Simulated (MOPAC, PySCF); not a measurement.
C5H5N, SMILES `c1ccncc1`, neutral singlet in the gas phase. 

Cartesian coordinates (Å):
```xyz
11

C     -0.0263     1.2018    -0.0155
C      1.1941     0.5112     0.0052
C      1.1669    -0.8938     0.0227
N      0.0354    -1.6167     0.0209
C     -1.1267    -0.9442     0.0010
C     -1.2153     0.4582    -0.0177
H     -0.0504     2.3025    -0.0297
H      2.1543     1.0490     0.0077
H      2.1131    -1.4649     0.0392
H     -2.0470    -1.5564    -0.0002
H     -2.1981     0.9533    -0.0336
```
Charge 0, multiplicity 1.

All levels are single points at this geometry (PBE-D3(BJ)/def2-SVP); Pople sets use spherical d functions. Orbital energies aren't observables, and empty levels follow the basis.

M06-2X/6-31G* in PySCF gives dipole (D) = 2.21.

Task: Estimate the dipole (D) from each of these levels: PBE-D3(BJ)/def2-TZVP in PySCF; B3LYP/3-21G in PySCF; B3LYP/6-311+G** in PySCF; PM6 in MOPAC; PM7 in MOPAC.

Result: 
```csv
level,dipole (D)
PBE-D3(BJ)/def2-TZVP in PySCF,2.17
B3LYP/3-21G in PySCF,2.25
B3LYP/6-311+G** in PySCF,2.37
PM6 in MOPAC,2.36
PM7 in MOPAC,2.43
```
